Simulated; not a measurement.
Basis-set extrapolation for C$_{6}$H$_{4}$F$_{2}$, SMILES `Fc1ccccc1F` (PBE0-D4/def2-TZVP geometry, frozen core, the Gaussian-basis code of the program). Multiplicity 1, RHF reference.

```csv
,def2-TZVPP,def2-QZVPP
HF,-428.571522,-428.589488
MP2 correlation,-1.422278,-1.530109
CCSD(T) correlation,-1.505362,not run
```

Energies in hartree. Use E(X) = E(∞) + A·exp(−7.88·√X) for Hartree–Fock and E(X) = E(∞) + B·X^(−2.97) for correlation, with X = 3 and 4, and add CCSD(T) minus MP2 of the smaller set to the MP2 limit.

Q: What is the CCSD(T) energy at the basis-set limit?

A: HF limit: -428.589488 + (-0.017966) × 0.13774 = -428.59196. MP2 limit: -1.530109 + (-0.107831) × 0.74074 = -1.60998. Higher-order term: -1.505362 − (-1.422278) = -0.08308. Total: -430.28502 hartree, 546.5 kJ/mol below CCSD(T)/def2-TZVPP.

Wall time of a run on this molecule: PBE0-D4/def2-TZVP vibrational analysis, 99 s. It ran on one NVIDIA H100 GPU, with 2 threads of AMD EPYC 7R13. Shared host and GPU; development build.
